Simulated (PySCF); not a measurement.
# r2SCAN/STO-3G run of [BH4]− (borohydride)

Aim: the vertical ionisation energy of [BH4]− (borohydride) at r2SCAN/STO-3G, from 2 runs. 

The results are computed with PySCF 2.14.0.

10 further runs of the same task are left out: 1 that didn't finish, 9 set aside as unsound or not needed.

## Step 1: The system as given

[BH4]− has 5 atoms, charge -1, and is taken as a singlet. As SMILES, `[BH4-]`. The coordinates come from a GFN2-xTB relaxation.

Bond lengths: B1–H2 1.228 Å, B1–H3 1.229 Å, B1–H4 1.229 Å, B1–H5 1.229 Å. Angles: H2–B1–H3 109.5°, H2–B1–H4 109.5°, H2–B1–H5 109.5°, H3–B1–H4 109.5°, H3–B1–H5 109.4°, H4–B1–H5 109.5°.

## Step 2: The energy at r2SCAN/STO-3G

Contents of job.py:

```python
from pyscf import gto, dft

mol = gto.M(
    atom='''
B      0.000100     0.000170    -0.000110
H      0.683660     0.997010     0.217690
H      0.726340    -0.988490    -0.067070
H     -0.600410     0.139700    -1.063360
H     -0.809690    -0.148380     0.912850
''',
    charge=-1,
    verbose=3,
    max_memory=1860,
    basis='sto-3g',
)

calc0 = dft.RKS(mol, xc='r2scan')
calc0.grids.level = 5
calc0.conv_tol = 1e-10
calc0.kernel()
if not calc0.converged:
    calc0 = calc0.newton().run(calc0.mo_coeff, calc0.mo_occ)

energy = calc0.e_tot
print('E(%s) = %.9f' % ('R2SCAN', energy))
```

On the command line:

```
$ OMP_NUM_THREADS=1 python job.py
```

Output:

```text
converged SCF energy = -26.8031369255557
E(R2SCAN) = -26.803136926
```

It took 1.6 s on 1 thread of Arm Neoverse V1, shared host; peak memory 0.16 GiB.

## Step 3: Doublet neutral BH4

Contents of calc.py:

```python
from pyscf import gto, dft

mol = gto.Mole()
mol.atom = '''
B    0.000100   0.000170  -0.000110
H    0.683660   0.997010   0.217690
H    0.726340  -0.988490  -0.067070
H   -0.600410   0.139700  -1.063360
H   -0.809690  -0.148380   0.912850
'''
mol.verbose = 3
mol.spin = 1
mol.basis = 'sto-3g'
mol.max_memory = 1860
mol.charge = 0
mol.build()

mf = dft.UKS(mol, xc='r2scan')
mf.grids.level = 5
mf.conv_tol = 1e-10
mf.kernel()
if not mf.converged:
    mf = mf.newton().run(mf.mo_coeff, mf.mo_occ)

etot = mf.e_tot
print('E = %.10f Eh' % etot)
```

On the command line:

```
$ OMP_NUM_THREADS=1 python calc.py
```

Output:

```text
converged SCF energy = -26.7363782983973  <S^2> = 0.75258424  2S+1 = 2.0025826
E = -26.7363782984 Eh
```

Wall time 4.2 s (1 thread of Arm Neoverse V1, shared host); peak memory 0.18 GiB.

## Step 4: Results

Level: r2SCAN/STO-3G.

| quantity | value |
| --- | --- |
| singlet [BH4]−: total energy | -26.80314 Eh |
| singlet [BH4]−: HOMO energy | 2.79 eV |
| singlet [BH4]−: LUMO energy | 21.66 eV |
| singlet [BH4]−: HOMO–LUMO gap (to an unbound level, set by the basis) | 18.88 eV |
| doublet neutral BH4: total energy | -26.73638 Eh |
| doublet neutral BH4: dipole moment | 0.00 D |
| doublet neutral BH4: HOMO energy (highest over α and β) | -6.97 eV |
| doublet neutral BH4: LUMO energy (lowest over α and β) | -6.34 eV |
| doublet neutral BH4: ⟨S²⟩ | 0.753 |
| vertical detachment energy (to the doublet neutral) | 1.817 eV |

**Reading.** Removing an electron at fixed nuclei costs 1.82 eV (175 kJ/mol). The negative HOMO energy of the first species, -2.79 eV, lies 4.61 eV below that difference. In a minimal basis such a difference can be off by several eV, whatever the method. The HOMO (singlet [BH4]−) lies at positive energy, 2.79 eV, as semi-local functionals often give for anions; only total energies tell whether the electron is bound.
